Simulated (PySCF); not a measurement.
Gas-phase reaction: C2H2 (acetylene) + C4H8 (1-butene) = 2 C3H5 (allyl)

Computed with PySCF and rigid-rotor harmonic-oscillator thermochemistry at 1 bar. 'Table' is the NASA 1993 thermochemical table (part measured, part estimated). S°(298 K) at PBE0/def2-TZVP differs from the NASA 1993 table for C4H8 (1-butene) (-15 J/mol/K), C3H5 (allyl) (-17 J/mol/K); whether the harmonic model or the table's entry is off was not settled. † marks an energy on the PBE0/def2-TZVP geometry and frequencies; other levels use their own. MP2 freezes the core. 6-31G* has spherical d functions here. Open shells (unrestricted): C3H5 (allyl) (multiplicity 2); the rest are closed-shell singlets. B3LYP is the form with VWN-RPA correlation. MP2 isn't extrapolated to the basis-set limit; its ΔH°(298 K) is 161.1 kJ in def2-SVP and 173.2 kJ in def2-TZVPP. The harmonic model lacks anharmonicity and excited electronic states, which grow with temperature; levels with a mode under 35 cm⁻¹ are left out. Internal rotation in C4H8 (1-butene) is treated as a harmonic vibration of one conformer, which makes the entropy rough. The table's entry may be an old estimate for C3H5 (allyl) (not checked at source). Warning, spin contamination: C3H5 (allyl) (HF/6-31G*, MP2/def2-TZVPP†).

| level | ΔH°(298 K), kJ | minus table | ΔG°(1000 K), kJ |
|---|---|---|---|
| table | 110.3 | - | 70.2 |
| B3LYP/def2-TZVP† | 64.3 | -46.0 | 41.8 |
| HF/6-31G* | -54.0 | -164.3 | -83.0 |
| MP2/def2-TZVPP† | 173.2 | 62.9 | 150.6 |
| PBE0/def2-QZVP† | 59.2 | -51.1 | 36.6 |
| PBE0/def2-TZVP | 58.8 | -51.5 | 36.2 |
| LDA/def2-TZVP† | 95.8 | -14.5 | 73.2 |
| ωB97M-V/def2-TZVP† | 98.9 | -11.4 | 76.3 |
| ωB97X-V/def2-TZVP† | 88.3 | -22.0 | 65.7 |
